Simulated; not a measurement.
## [H···H···SiH₂], singlet along the distance H1-H2

Starting geometry:

```yaml
atoms:
  - { symbol: H, position_ang: [-2.7095, 0.0549, 0.0000] }
  - { symbol: H, position_ang: [-1.9645, 0.0549, 0.0000] }
  - { symbol: Si, position_ang: [0.1155, 0.0549, 0.0000] }
  - { symbol: H, position_ang: [0.7277, -0.8194, 1.0900] }
  - { symbol: H, position_ang: [0.7277, -0.8194, -1.0900] }
```

From there H2 is moved from one fragment to the other while all else, the fragments' distance too, stays fixed; atoms are numbered as listed. Energies are in kJ/mol, counted from the starting geometry at the same level.

Basis 6-31G. Correlated methods freeze the noble-gas cores. R marks a restricted (for open shells ROHF) determinant, U an unrestricted one.

Unrestricted rows (U) aren't spin-pure: their determinants' ⟨S²⟩ exceeds S(S+1) by up to 0.96, so they mix in states of higher spin, at the starting point too.

Full CI is exact within this basis and frozen core; it isn't the basis-set limit. The frozen core follows each run's orbitals, which can shift R against U totals by a few meV.

| distance H1-H2 (Å) | full CI | unpaired electrons (full CI) | error RHF | error UHF | error RCCSD(T) | error BCCD(T) | error RCCSDT(Q) | error RCCSDTQ |
| --- | --- | --- | --- | --- | --- | --- | --- | --- |
| 0.693 | 3.2 | 0.05 | -3.7 | -3.3 | 0.0 | 0.0 | 0.0 | 0.0 |
| 0.745 | 0.0 | 0.06 | 0.0 | 0.0 | 0.0 | 0.0 | 0.0 | 0.0 |
| 0.836 | 13.9 | 0.07 | 7.8 | 5.7 | 0.1 | 0.1 | 0.0 | 0.0 |
| 0.928 | 40.4 | 0.10 | 18.5 | 9.8 | 0.3 | 0.3 | 0.0 | 0.0 |
| 1.019 | 68.9 | 0.18 | 33.8 | 8.3 | 0.7 | 0.8 | 0.0 | 0.0 |
| 1.111 | 93.1 | 0.35 | 56.4 | -0.9 | 1.4 | 1.6 | 0.0 | 0.0 |
| 1.202 | 109.6 | 0.63 | 86.2 | -14.0 | 2.1 | 2.4 | 0.0 | 0.0 |
| 1.294 | 121.6 | 0.97 | 121.6 | -26.9 | 2.1 | 2.7 | 0.0 | 0.0 |
| 1.385 | 136.0 | 1.27 | 157.3 | -37.3 | 1.2* | 2.1* | -0.1* | 0.0* |

An asterisk marks runs whose energy the program itself flagged as in doubt.

Unpaired electrons are Σ n²(2−n)² over natural occupations. Errors are those of relative energies. In total energy the starting point itself misses full CI by: RHF 242.1, UHF 238.4, RCCSD(T) 1.0, BCCD(T) 1.0, RCCSDT(Q) 0.1, RCCSDTQ 0.0 kJ/mol.

Spread of the error over the points with a reference, to 1.385 Å (largest less smallest): RCCSDTQ 0.0, RCCSDT(Q) 0.1, RCCSD(T) 2.1, BCCD(T) 2.8, UHF 47.1, RHF 161.0 kJ/mol.

Time and hardware: 234 timed runs behind this (inputs of 5 atoms) took 0.12 to 20 s of wall time each (median 0.61 s), on one thread of Intel Xeon 6975P-C. For example: BCCD(T)/6-31G (9 runs), 0.18 to 0.33 s each; CCSD(T)/6-31G (18 runs), 0.18 to 0.6 s each; CCSDT(Q)/6-31G (18 runs), 0.39 to 2.4 s each; CCSDTQ/6-31G (18 runs), 2 to 20 s each. Launch command: `dft run in.yaml --threads 1 --pin off --events-out ev --progress --plain --max-ram 2393MiB`. The times give a sense of scale, and aren't a controlled comparison. The hosts were shared, and the program was a development build.
